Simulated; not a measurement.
## [OH···H···O], triplet: the ladder up to UCCSDT(Q)

Geometry: a point of a hydrogen-transfer path between rigid fragments, not a stationary point.

```xyz
4

O    -1.0684   -0.0275    0.0000
H    -1.3177    0.8991    0.0000
H    -0.1764   -0.0275    0.0000
O     1.1626   -0.0275    0.0000
```

Basis cc-pVDZ. Correlated methods freeze the noble-gas cores, which leaves 14 electrons in 36 orbitals. Prefix R: restricted or restricted open-shell reference; prefix U: unrestricted. Active spaces: valence = (14e, 10o) chosen from the atoms' valence shells; pair = (4e, 4o) about the gap.

Full CI isn't at hand for all of this; UCCSDT(Q) serves as the reference, and is uncertain by about the last step of the cluster series. The frozen core follows each run's orbitals, which can shift R against U totals by a few meV.

For open shells CISD is restricted-active-space CI with the open shells as a complete middle space.

- UHF ⟨S²⟩: 2.009
- T1 diagnostic (RCCSD): 0.0235
- largest doubles amplitude (RCCSD): 0.038
- T1 diagnostic (UCCSD): 0.0182

| level | E − E(UCCSDT(Q)) (kJ/mol) | share of correlation (%) | wall time |
| --- | --- | --- | --- |
| RHF | 913.7 | 0.00 | – |
| UHF | 897.4 | 1.78 | – |
| RMP2 | 82.4 | 90.98 | – |
| UMP2 | 81.4 | 91.09 | – |
| CISD | 73.7 | 91.94 | 4.4 s |
| RCCSD | 15.6 | 98.29 | – |
| UCCSD | 15.3 | 98.32 | – |
| RCCSD(T) | 2.7 | 99.70 | 23 s |
| UCCSD(T) | 2.6 | 99.72 | 9.5 s |
| BCCD(T) | 2.8 | 99.70 | 6 s |
| RCCSDT | 1.6 | 99.82 | – |
| UCCSDT | 1.5 | 99.83 | – |
| RCCSDT(Q) | 0.2 | 99.98 | 47 s |
| CASSCF (pair space) | 858.9 | 5.99 | – |
| NEVPT2 (pair space) | 82.6 | 90.96 | 1.5 s |
| MRCISD (pair space) | 66.1 | 92.76 | – |
| MRCISD+Q (pair space) | 7.0 | 99.24 | 2 s |
| CASSCF (valence space) | 776.0 | 15.07 | – |
| NEVPT2 (valence space) | 129.8 | 85.79 | 3.1 s |
| NEVPT4(SD) (valence space) | 11.4 | 98.75 | 6 s |
| MRCISD (valence space) | 52.3 | 94.27 | – |
| MRCISD+Q (valence space) | 5.5 | 99.40 | 7 s |

The correlation energy at UCCSDT(Q), counted from RHF, is -9.470 eV. That run took 40 s on 1 thread of Arm Neoverse V1, shared host.

Times hold each run's SCF and search for its determinant on a shared host, so for small cases they say little of a method's own cost; they ran on 1 thread of Arm Neoverse V1.

Natural occupations of CASSCF (valence space) about the gap: 1.999 1.983 1.978 1.002 1.000 0.022 0.017; effectively unpaired electrons, Σ n²(2−n)², 2.01.
